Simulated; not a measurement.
Job for the program: R-HF/def2-TZVPP on SiH4 (SMILES [SiH4]).

Input:
```yaml
crystal:
  periodic: [false, false, false]
  atoms:
    - {symbol: Si, position_ang: [0.00000000, -0.00000000, 0.00000000]}
    - {symbol: H, position_ang: [-0.18299488, -1.14231725, -0.91512641]}
    - {symbol: H, position_ang: [-0.73604422, 1.16835046, -0.51867935]}
    - {symbol: H, position_ang: [1.43510781, 0.32671799, 0.09773995]}
    - {symbol: H, position_ang: [-0.51606871, -0.35275120, 1.33606581]}
basis:
  gaussian:
    orbitals: def2-TZVPP
hamiltonian:
  xc: {name: HF}
accuracy: high
phonons: {}
scf: {lower_state_search: off}
```

The log:

```
WARN dft: RAYON_NUM_THREADS=2 ignored (pool sized by the plan → 2); use --threads N
Functional definition: HF
these checks for a lower state are left out or cut short: stability, starts, cluster_reference, orbital_swaps, neighbouring_geometries, increment
integrals: 0.11 GiB planned
1768 factors; integrals over basis functions are off by at most 2.1e-9 eV
mean field: 0.25 GiB planned
mean field evaluation 1: about -7924.8816 eV, gradient 1.0e1 eV
mean field evaluation 2: about -7924.8819 eV, gradient 1.0e1 eV
mean field evaluation 4: about -7925.5472 eV, gradient 3.5e-1 eV
mean field evaluation 8: about -7925.5479 eV, gradient 2.3e-5 eV
mean field -7925.54785292 eV, -291.2585114654 hartree, gradient 3.6e-8 eV, S^2 0.000000; 0 other end points of the search recorded, 0 dependent functions left out
the calculation of the forces begins
reference -7925.54785292 eV, -291.2585114654 hartree; 9, 9 occupied and 89, 89 virtual orbitals, 1768 factors
these checks for a lower state are left out or cut short: stability, starts, cluster_reference, orbital_swaps, neighbouring_geometries, increment
integrals: 0.11 GiB planned
1768 factors; integrals over basis functions are off by at most 2.1e-9 eV
mean field: 0.25 GiB planned
mean field evaluation 16: about -7925.5478 eV, gradient 7.1e-9 eV
mean field -7925.54775192 eV, -291.2585077538 hartree, gradient 2.8e-8 eV, S^2 0.000000; 0 other end points of the search recorded, 0 dependent functions left out
the calculation of the forces begins
reference -7925.54775192 eV, -291.2585077538 hartree; 9, 9 occupied and 89, 89 virtual orbitals, 1768 factors
these checks for a lower state are left out or cut short: stability, starts, cluster_reference, orbital_swaps, neighbouring_geometries, increment
integrals: 0.11 GiB planned
1768 factors; integrals over basis functions are off by at most 2.1e-9 eV
mean field: 0.25 GiB planned
mean field -7925.54775192 eV, -291.2585077538 hartree, gradient 2.8e-8 eV, S^2 0.000000; 0 other end points of the search recorded, 0 dependent functions left out
the calculation of the forces begins
reference -7925.54775192 eV, -291.2585077538 hartree; 9, 9 occupied and 89, 89 virtual orbitals, 1768 factors
these checks for a lower state are left out or cut short: stability, starts, cluster_reference, orbital_swaps, neighbouring_geometries, increment
integrals: 0.11 GiB planned
1768 factors; integrals over basis functions are off by at most 2.1e-9 eV
mean field: 0.25 GiB planned
mean field evaluation 32: about -7925.5478 eV, gradient 1.4e-8 eV
mean field -7925.54782705 eV, -291.2585105149 hartree, gradient 1.0e-8 eV, S^2 0.000000; 0 other end points of the search recorded, 0 dependent functions left out
the calculation of the forces begins
reference -7925.54782705 eV, -291.2585105149 hartree; 9, 9 occupied and 89, 89 virtual orbitals, 1768 factors
these checks for a lower state are left out or cut short: stability, starts, cluster_reference, orbital_swaps, neighbouring_geometries, increment
integrals: 0.11 GiB planned
1768 factors; integrals over basis functions are off by at most 2.1e-9 eV
mean field: 0.25 GiB planned
mean field -7925.54782722 eV, -291.2585105211 hartree, gradient 1.0e-8 eV, S^2 0.000000; 0 other end points of the search recorded, 0 dependent functions left out
the calculation of the forces begins
reference -7925.54782722 eV, -291.2585105211 hartree; 9, 9 occupied and 89, 89 virtual orbitals, 1768 factors
these checks for a lower state are left out or cut short: stability, starts, cluster_reference, orbital_swaps, neighbouring_geometries, increment
integrals: 0.11 GiB planned
1768 factors; integrals over basis functions are off by at most 2.1e-9 eV
mean field: 0.25 GiB planned
mean field -7925.54782842 eV, -291.2585105652 hartree, gradient 1.0e-8 eV, S^2 0.000000; 0 other end points of the search recorded, 0 dependent functions left out
the calculation of the forces begins
reference -7925.54782842 eV, -291.2585105652 hartree; 9, 9 occupied and 89, 89 virtual orbitals, 1768 factors
these checks for a lower state are left out or cut short: stability, starts, cluster_reference, orbital_swaps, neighbouring_geometries, increment
integrals: 0.11 GiB planned
1768 factors; integrals over basis functions are off by at most 2.1e-9 eV
mean field: 0.25 GiB planned
mean field -7925.54782827 eV, -291.2585105595 hartree, gradient 1.0e-8 eV, S^2 0.000000; 0 other end points of the search recorded, 0 dependent functions left out
the calculation of the forces begins
reference -7925.54782827 eV, -291.2585105595 hartree; 9, 9 occupied and 89, 89 virtual orbitals, 1768 factors
these checks for a lower state are left out or cut short: stability, starts, cluster_reference, orbital_swaps, neighbouring_geometries, increment
integrals: 0.11 GiB planned
1768 factors; integrals over basis functions are off by at most 2.1e-9 eV
mean field: 0.25 GiB planned
mean field evaluation 64: about -7925.5478 eV, gradient 1.4e-5 eV
mean field -7925.54779301 eV, -291.2585092640 hartree, gradient 1.4e-8 eV, S^2 0.000000; 0 other end points of the search recorded, 0 dependent functions left out
the calculation of the forces begins
reference -7925.54779301 eV, -291.2585092640 hartree; 9, 9 occupied and 89, 89 virtual orbitals, 1768 factors
these checks for a lower state are left out or cut short: stability, starts, cluster_reference, orbital_swaps, neighbouring_geometries, increment
integrals: 0.11 GiB planned
1768 factors; integrals over basis functions are off by at most 2.1e-9 eV
mean field: 0.25 GiB planned
mean field -7925.54779236 eV, -291.2585092398 hartree, gradient 1.4e-8 eV, S^2 0.000000; 0 other end points of the search recorded, 0 dependent functions left out
the calculation of the forces begins
reference -7925.54779236 eV, -291.2585092398 hartree; 9, 9 occupied and 89, 89 virtual orbitals, 1768 factors
these checks for a lower state are left out or cut short: stability, starts, cluster_reference, orbital_swaps, neighbouring_geometries, increment
integrals: 0.11 GiB planned
1768 factors; integrals over basis functions are off by at most 2.1e-9 eV
mean field: 0.25 GiB planned
mean field -7925.54784557 eV, -291.2585111955 hartree, gradient 6.6e-9 eV, S^2 0.000000; 0 other end points of the search recorded, 0 dependent functions left out
the calculation of the forces begins
reference -7925.54784557 eV, -291.2585111955 hartree; 9, 9 occupied and 89, 89 virtual orbitals, 1768 factors
these checks for a lower state are left out or cut short: stability, starts, cluster_reference, orbital_swaps, neighbouring_geometries, increment
integrals: 0.11 GiB planned
1768 factors; integrals over basis functions are off by at most 2.1e-9 eV
mean field: 0.25 GiB planned
mean field -7925.54784557 eV, -291.2585111953 hartree, gradient 9.7e-9 eV, S^2 0.000000; 0 other end points of the search recorded, 0 dependent functions left out
the calculation of the forces begins
reference -7925.54784557 eV, -291.2585111953 hartree; 9, 9 occupied and 89, 89 virtual orbitals, 1768 factors
Total energy: -7925.54785292 eV, -291.2585114654 hartree
Atom 0 at     0.000000     0.000000     0.000000 Å, force     0.000000    -0.000000     0.000000 eV/Å
Atom 1 at    -0.182995    -1.142317    -0.915126 Å, force    -0.000006    -0.000036    -0.000029 eV/Å
Atom 2 at    -0.736044     1.168350    -0.518679 Å, force    -0.000023     0.000037    -0.000016 eV/Å
Atom 3 at     1.435108     0.326718     0.097740 Å, force     0.000045     0.000010     0.000003 eV/Å
Atom 4 at    -0.516069    -0.352751     1.336066 Å, force    -0.000016    -0.000011     0.000042 eV/Å
Dipole moment:    -0.000000     0.000000    -0.000000 e Å
Vibrations: 1009.93 1009.93 1009.93 1043.50 1043.50 2318.86 2318.87 2318.88 2332.59 cm⁻¹, zero-point energy 0.893058 eV
Checks for a lower state left out: stability, starts, cluster_reference, orbital_swaps, neighbouring_geometries, increment
```

Self-consistency was reached.

Cost: very roughly 40 core-seconds.
